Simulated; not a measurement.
System: wurtzite MgTe. Method: RPBE (PAW).

Settings: plane-wave cutoff 520 eV, 12×12×6 k mesh (along the axes of the cell as run), Fermi–Dirac smearing 0.01 eV, scalar-relativistic PAW data made under PBE.

Shape and atoms are relaxed at each volume.

The direct gap at Γ against volume; x = 100 ln(V/35.671 Å³). One gap is withheld.

```tsv
V (Å³/atom)	x	gap (eV)
34.244	-4.08	?
34.957	-2.02	2.497
35.671	0.00	2.409
36.384	1.98	2.323
37.097	3.92	2.240
```

Problem. Fit a straight line to the rows shown, give the volume deformation potential and predict the withheld gap.

Solution. Means of the 4 rows: x̄ = 0.970, ȳ = 2.3672 eV. Σ(x − x̄)(y − ȳ) = -0.8485 and Σ(x − x̄)² = 19.604, so the slope is -0.0433 eV per unit of x, and dE_g/d ln V = -4.3 eV. At x = -4.08: 2.3672 + (-0.0433) × (-4.08 − (0.970)) = 2.586 eV. The run gives 2.589 eV, 0.003 eV above the line.

Spin–orbit coupling is not included; with these elements it can move the gap by several tenths of an eV or more.

Note: the bulk modulus comes from volumes at which shape and atoms were relaxed.

The program is a quantum-chemistry and plane-wave code.
